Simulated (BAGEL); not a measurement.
**C2HF3 (SMILES [CH]C(F)(F)F): UHF/3-21G (density fitting with qzvpp-jkfit)**

What is the energy change on altering one bond length of C2HF3 at UHF/3-21G (density fitting with qzvpp-jkfit)? 

The results are computed with BAGEL 1.2.2.

1 further run of the same task is left out (set aside as unsound or not needed).

## 1. The structure to begin with

C2HF3 has 6 atoms, charge 0, and is taken as a triplet. As SMILES, `[CH]C(F)(F)F`. The shape is that of a GFN2-xTB optimisation.

Bond lengths: C1–C2 1.446 Å, C2–F3 1.335 Å, C2–F4 1.359 Å, C2–F5 1.358 Å, C1–H6 1.064 Å. Angles: C1–C2–F3 114.0°, C1–C2–F4 112.1°, C1–C2–F5 112.2°, F3–C2–F4 106.4°, F3–C2–F5 106.4°, F4–C2–F5 105.1°, C2–C1–H6 134.9°.

## 2. A single-point energy at UHF/3-21G (density fitting with qzvpp-jkfit)

calc.json

```json
{ "bagel" : [

{
  "title" : "molecule",
  "basis" : "3-21g",
  "df_basis" : "qzvpp-jkfit",
  "angstrom" : true,
  "geometry" : [
    { "atom" : "C", "xyz" : [      -0.824610,       0.594950,       0.441940 ] },
    { "atom" : "C", "xyz" : [       0.313230,      -0.199280,       0.034370 ] },
    { "atom" : "F", "xyz" : [       1.094090,      -0.587870,       1.045350 ] },
    { "atom" : "F", "xyz" : [      -0.060720,      -1.330240,      -0.619120 ] },
    { "atom" : "F", "xyz" : [       1.115890,       0.464600,      -0.837330 ] },
    { "atom" : "H", "xyz" : [      -1.637900,       1.057840,      -0.065210 ] }
  ]
},

{ "title" : "uhf", "nopen" : 2 },

{ "title" : "print", "file" : "orbitals.molden", "orbitals" : true }

]}
```

Run with:

```console
$ BAGEL_NUM_THREADS=1 BAGEL calc.json > calc.out
```

Log:

```text
* using 1 threads per process

  ===============================================================
  ===============================================================

  *** Geometry ***

  { "atom" : "C", "xyz" : [     -1.558287,      1.124293,      0.835146 ] },
  { "atom" : "C", "xyz" : [      0.591919,     -0.376585,      0.064950 ] },
  { "atom" : "F", "xyz" : [      2.067530,     -1.110913,      1.975425 ] },
  { "atom" : "F", "xyz" : [     -0.114744,     -2.513789,     -1.169967 ] },
  { "atom" : "F", "xyz" : [      2.108726,      0.877967,     -1.582324 ] },
  { "atom" : "H", "xyz" : [     -3.095182,      1.999028,     -0.123229 ] },

  Number of auxiliary basis functions:      399

  Since a DF basis is specified, we compute 2- and 3-index integrals:
    o Being stored without compression. Storage requirement is 0.007 GB

  Number of basis functions:       47
  Number of electrons      :       40

    * METHOD: MOLECULE                             0.10

  *** Open-shell HF ***

  === Nuclear Repulsion ===
   182.0776187114

      * DIIS with orbital gradients will be used.

  === UHF iteration (3-21g) ===
      0       -372.28526590          0.06847307           0.05
      1       -372.44680334          0.04062078           0.05
      2       -372.49029200          0.02306709           0.05
      3       -372.50900668          0.00197614           0.05
      4       -372.50993184          0.00042478           0.05
      5       -372.51000958          0.00014260           0.05
      6       -372.51003101          0.00004073           0.05
      7       -372.51003365          0.00002082           0.05
      8       -372.51003450          0.00000863           0.05
      9       -372.51003483          0.00000262           0.05
     10       -372.51003485          0.00000117           0.05
     11       -372.51003486          0.00000046           0.05
     12       -372.51003486          0.00000021           0.05
     13       -372.51003486          0.00000009           0.05
     14       -372.51003486          0.00000004           0.05
     15       -372.51003486          0.00000001           0.05
     16       -372.51003486          0.00000001           0.05
    * SCF iteration converged.

    * S^2 (UHF) is 2.0176

    * Permanent dipole moment:
           (    0.857390,    -0.574652,    -0.121888) a.u.

    * METHOD: UHF                                  0.86

    * METHOD: PRINT                                0.00

  ===============================================================
```

It took 1.1 s on 1 thread of Arm Neoverse V2, shared host; peak memory 0.082 GiB.

## 3. The distorted shape

calc.json

```json
{ "bagel" : [

{
  "title" : "molecule",
  "basis" : "3-21g",
  "df_basis" : "qzvpp-jkfit",
  "angstrom" : true,
  "geometry" : [
    { "atom" : "C", "xyz" : [      -1.065388,       0.395802,       0.703429 ] },
    { "atom" : "C", "xyz" : [       0.072452,      -0.398428,       0.295859 ] },
    { "atom" : "F", "xyz" : [       0.853312,      -0.787018,       1.306839 ] },
    { "atom" : "F", "xyz" : [      -0.301498,      -1.529388,      -0.357631 ] },
    { "atom" : "F", "xyz" : [       1.115890,       0.464600,      -0.837330 ] },
    { "atom" : "H", "xyz" : [      -1.878678,       0.858692,       0.196279 ] }
  ]
},

{
  "title" : "uhf",
  "nopen" : 2
},

{
  "title" : "print",
  "file" : "orbitals.molden",
  "orbitals" : true
}

]}
```

Run with:

```console
$ BAGEL_NUM_THREADS=1 BAGEL calc.json > calc.out
```

Log:

```text
* using 1 threads per process

  ===============================================================
  ===============================================================

  *** Geometry ***

  { "atom" : "C", "xyz" : [     -2.013292,      0.747957,      1.329288 ] },
  { "atom" : "C", "xyz" : [      0.136914,     -0.752920,      0.559092 ] },
  { "atom" : "F", "xyz" : [      1.612526,     -1.487248,      2.469568 ] },
  { "atom" : "F", "xyz" : [     -0.569749,     -2.890124,     -0.675825 ] },
  { "atom" : "F", "xyz" : [      2.108726,      0.877967,     -1.582324 ] },
  { "atom" : "H", "xyz" : [     -3.550187,      1.622693,      0.370914 ] },

  Number of auxiliary basis functions:      399

  Since a DF basis is specified, we compute 2- and 3-index integrals:
    o Being stored without compression. Storage requirement is 0.007 GB

  Number of basis functions:       47
  Number of electrons      :       40

    * METHOD: MOLECULE                             0.10

  *** Open-shell HF ***

  === Nuclear Repulsion ===
   170.1260540606

      * DIIS with orbital gradients will be used.

  === UHF iteration (3-21g) ===
      0       -372.12936849          0.07517410           0.05
      1       -372.30574763          0.05655101           0.05
      2       -372.38188631          0.03795756           0.05
      3       -372.43868313          0.00284194           0.05
      4       -372.44081854          0.00122354           0.05
      5       -372.44163486          0.00056418           0.05
      6       -372.44217060          0.00035086           0.05
      7       -372.44265395          0.00034373           0.05
      8       -372.44312037          0.00033839           0.05
      9       -372.44387156          0.00033641           0.05
     10       -372.44483654          0.00033164           0.05
     11       -372.44470631          0.00041055           0.05
     12       -372.44584203          0.00023796           0.05
     13       -372.44578843          0.00016360           0.05
     14       -372.44588885          0.00005353           0.05
     15       -372.44589565          0.00001702           0.05
     16       -372.44589569          0.00001002           0.05
     17       -372.44589612          0.00000247           0.05
     18       -372.44589614          0.00000133           0.05
     19       -372.44589614          0.00000089           0.05
     20       -372.44589615          0.00000072           0.05
     21       -372.44589615          0.00000042           0.05
     22       -372.44589615          0.00000021           0.05
     23       -372.44589615          0.00000012           0.05
     24       -372.44589615          0.00000006           0.05
     25       -372.44589615          0.00000003           0.05
     26       -372.44589615          0.00000002           0.05
     27       -372.44589615          0.00000002           0.05
     28       -372.44589615          0.00000001           0.05
    * SCF iteration converged.

    * S^2 (UHF) is 2.1963

    * Permanent dipole moment:
           (    1.026133,    -0.453897,    -0.282614) a.u.

    * METHOD: UHF                                  1.44

    * METHOD: PRINT                                0.00

  ===============================================================
```

Run time: 1.7 s. Hardware: 1 thread of Arm Neoverse V2, shared host; peak memory 0.082 GiB.

## 4. Summary of results

At UHF/3-21G (density fitting with qzvpp-jkfit):

```
                                                         quantity          value
                                        first shape: total energy  -372.51003 Eh
                                       first shape: dipole moment         2.64 D
                                                first shape: ⟨S²⟩          2.018
                                    distorted shape: total energy  -372.44590 Eh
                                   distorted shape: dipole moment         2.94 D
                                            distorted shape: ⟨S²⟩          2.196
energy change with the C2–F5 bond stretched from 1.358 to 1.766 Å       1.745 eV
```

**Reading.** With the C2–F5 bond stretched from 1.358 to 1.766 Å the energy rises by 1.75 eV (40 kcal/mol). The first shape isn't relaxed at this level, so the change isn't measured from a minimum. ⟨S²⟩ (distorted shape) is 2.20 where a pure triplet has 2.00: the reference is spin-contaminated.
